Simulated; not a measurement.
Job for the program: R-wB97M-V/def2-TZVPPD on H2S (SMILES S) with ghost functions. Files ending in .json are basis or fitting sets from the Basis Set Exchange.

Input:
```yaml
crystal:
  periodic: [false, false, false]
  atoms:
    - {symbol: S, position_ang: [-0.36782190, 0.44285444, 3.66211027]}
    - {symbol: H, position_ang: [-0.41587262, 1.04363230, 2.46287478]}
    - {symbol: H, position_ang: [0.95794682, 0.62679201, 3.76706892]}
basis:
  gaussian:
    orbitals: def2-TZVPPD.json
    ghost_atoms:
      - {symbol: N, position_ang: [0.40772971, -0.85728750, -0.59430610]}
      - {symbol: N, position_ang: [0.18693513, 0.07186987, -0.06743402]}
hamiltonian:
  xc: {name: wB97M-V}
scf: {lower_state_search: off}
```

### Question
Give the final energy of this run.

### Answer
-399.3749 hartree.
